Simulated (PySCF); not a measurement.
Several orderings of computed values.

Each SMILES stands for a single optimised conformer of the isolated species (atoms past krypton carry core potentials, spin–orbit coupling is left out); the electronic structure was computed with PySCF and density fitting.

Dipoles, sizes and rotational constants follow the conformer. The torsions of the flexible species, by atom-mapped SMILES:
- `[CH2:1]=[CH:2]/[N:3]=[CH:4]\[CH3:5]`: C1–C2–N3–C4 65°
- `[CH3:1][CH2:2][B@@H-:3]([CH3:4])[NH2+:5][CH3:6]`: C1–C2–B3–C4 -179°, C2–B3–N5–C6 172°
- `[CH2:1]=[C:2]=[CH:3][CH2:4][NH2:5]`: C2–C3–C4–N5 -115°, H–N5–C4–C3 56°, H–N5–C4–C3 -60°
- `[CH3:1][N+:2]([CH3:3])([AlH3-:4])[CH2:5][CH:6]([F:7])[F:8]`: C1–N2–C5–C6 -175°, N2–C5–C6–F7 173°

Task: Rank by dipole moment, lowest first (PBE0/def2-SVPD at PBE0-D3(BJ)/def2-SVP geometries).
A. `CC[B@@H-](C)[NH2+]C` (C4H14BN)
B. `C1=CCNC1` (C4H7N)
C. `CCBr` (C2H5Br)
D. `CC(C)C#N` (C4H7N)
E. `C=C/N=C\C` (C4H7N)
F. `CC1=N[C@H]1C` (C4H7N)

Result: B (1.19 D), E (1.99 D), C (2.16 D), F (2.70 D), D (4.16 D), A (4.54 D).

Task: By how much do the two ends of that ranking differ?

Result: By 3.35 D, between `CC[B@@H-](C)[NH2+]C` and `C1=CCNC1`.

Task: Rank by electronic spatial extent ⟨r²⟩ about the centre of nuclear charge, lowest first (PBE0/def2-SVPD at PBE0-D3(BJ)/def2-SVP geometries).
A. `C1=CCNC1` (C4H7N)
B. `CCBr` (C2H5Br)
C. `CC[B@@H-](C)[NH2+]C` (C4H14BN)
D. `C=C=CCN` (C4H7N)

Result: A (352 bohr²), B (377 bohr²), D (566 bohr²), C (852 bohr²).

Task: Give the two extremes of that set in Å².

Result: `C1=CCNC1`: 98 Å²; `CC[B@@H-](C)[NH2+]C`: 239 Å².

Task: Rank by static isotropic polarisability, highest first (PBE0/def2-SVPD at PBE0-D3(BJ)/def2-SVP geometries).
A. `CC[B@@H-](C)[NH2+]C` (C4H14BN)
B. `C=C=CCN` (C4H7N)
C. `CCBr` (C2H5Br)
D. `[AlH3-][N+](CC(F)F)(C)C` (C4H12AlF2N)
E. `[CH3][Ru+]1234(<-[C-]#[O+])(<-[C-]#[O+])<-[cH]5[cH]->1[cH]->2[cH-]->3[cH]->45` (C8H8O2Ru)

Result: E (126.6 au), D (91.7 au), A (79.1 au), B (63.3 au), C (49.1 au).

Task: By how much do the two ends of that ranking differ?

Result: By 77.5 au, between `[CH3][Ru+]1234(<-[C-]#[O+])(<-[C-]#[O+])<-[cH]5[cH]->1[cH]->2[cH-]->3[cH]->45` and `CCBr` (ethyl bromide).

Task: Rank by vertical ionisation energy, lowest first (ΔSCF PBE0/def2-SVPD at PBE0-D3(BJ)/def2-SVP geometries).
A. `CCBr` (C2H5Br)
B. `CC(C)C#N` (C4H7N)
C. `C[N+](C)([AlH3-])CC(F)F` (C4H12AlF2N)
D. `C=C=CCN` (C4H7N)
E. `C1=CCNC1` (C4H7N)
F. `CC1=N[C@H]1C` (C4H7N)

Result: E (8.72 eV), D (8.90 eV), F (9.50 eV), C (9.80 eV), A (10.38 eV), B (11.53 eV).

Task: Give the two extremes of that set in kJ/mol.

Result: `C1=CCNC1`: 842 kJ/mol; `CC(C)C#N`: 1112 kJ/mol.

Task: Rank by HOMO energy, lowest first (PBE0/def2-SVPD at PBE0-D3(BJ)/def2-SVP geometries).
A. `CCBr` (C2H5Br)
B. `C=C/N=C\C` (C4H7N)
C. `[CH3][Ge]([CH3])([CH3])[C]1=CC=CC=C1` (C9H14Ge)
D. `CC1=N[C@H]1C` (C4H7N)
E. `C=C=CCN` (C4H7N)
F. `CC(C)C#N` (C4H7N)
G. `C[N+](C)([AlH3-])CC(F)F` (C4H12AlF2N)
H. `[CH3][Ru+]1234(<-[C-]#[O+])(<-[C-]#[O+])<-[cH]5[cH]->1[cH]->2[cH-]->3[cH]->45` (C8H8O2Ru)

Result: F (-9.25 eV), A (-7.87 eV), G (-7.64 eV), D (-7.34 eV), C (-7.13 eV), E (-6.90 eV), H (-6.79 eV), B (-6.52 eV).

Task: By how much do the two ends of that ranking differ?

Result: By 2.73 eV, between `C=C/N=C\C` and `CC(C)C#N`.

Task: Rank by smallest rotational constant, lowest first (PBE0-D3(BJ)/def2-SVP).
A. `C(C)Br` (C2H5Br)
B. `CC[B@@H-](C)[NH2+]C` (C4H14BN)
C. `CC(C)C#N` (C4H7N)
D. `C=C=CCN` (C4H7N)
E. `C=C/N=C\C` (C4H7N)
F. `C[N+](C)([AlH3-])CC(F)F` (C4H12AlF2N)

Result: F (0.970 GHz), B (1.582 GHz), D (2.266 GHz), C (2.901 GHz), E (3.040 GHz), A (3.520 GHz).

Wall-clock times: PBE0-D3(BJ)/def2-SVP geometry optimisation (6 runs, 8 to 20 atoms), 16 s to 5.3 min each; TDDFT PBE0/def2-SVPD (10 runs, 8 to 24 atoms), 18 s to 7.6 min each. They ran on one thread of various Arm Neoverse and Intel Xeon processors (where recorded). This isn't a like-for-like benchmark. Some hosts were shared with other jobs.
